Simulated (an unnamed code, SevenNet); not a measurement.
# InSe (R3m, No. 160): properties by level of theory

```tsv
level (code)	lattice constant a (Å)	lattice parameter c (Å)
SevenNet-0	[?]	29.395
PBEsol (unnamed code)	4.009	25.288
r²SCAN+rVV10 (unnamed code)	4.019	25.265
```

Task: Some entries are withheld; supply them.

Result: 
- SevenNet-0, lattice constant a (Å): 4.084

Caveats: the cell comes from a level without a dispersion term, which matters for the spacing of layers, chains or molecules (PBEsol); the layers keep their structure but lie much farther apart than in the first-principles cells, as expected of a potential trained on PBE and PBE+U data without a dispersion term (SevenNet-0). The unnamed code's density-functional and Hartree–Fock values are scalar-relativistic unless marked +SOC, with PAW data made under PBE.

Computed values are for the static lattice.

The unnamed code is a program for electronic structure.
